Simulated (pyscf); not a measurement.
Structures and frequencies: ωB97X-D3(BJ)/def2-SVP in PySCF.

**Question.** Estimate by transition-state theory the rate constant of HO–GeH₂–Cl + H• → HO–GeH•–Cl + H₂ (doublet surface; Ge–H broken, H–H formed) at 298 K, with ωB97M-D3(BJ)/def2-TZVP energies (ideal gas, 1 atm, RRHO with modes under 100 cm⁻¹ raised to 100, one conformer, R ln 2 for chiral ones without a mode under 150 cm⁻¹; no tunnelling).

**Answer.** The electronic barrier is 3.5 kcal/mol and the thermal terms add +5.1, so ΔG‡ = 8.6 kcal/mol. With k_BT/h = 6.21e+12 s⁻¹ and RT = 0.592 kcal/mol, and a volume of 4.06e-20 cm³ per molecule at 1 atm, k = 1.3e-13 cm³ molecule⁻¹ s⁻¹. The R ln 2 rule counts the mirror image of the reactant but not that of the saddle, which is chiral at Ge too but has a mode at 137 cm⁻¹; counting both would double k. Wigner's tunnelling factor for 838i cm⁻¹ would be 1.68, likely too low at so high a frequency. A shift of 1 kcal/mol in the barrier changes k by a factor 5.4. One saddle was located; it need not be the lowest between these sides. The angle at the transferred H is 177°. Elements up to Kr have no core potential and no relativistic terms here.
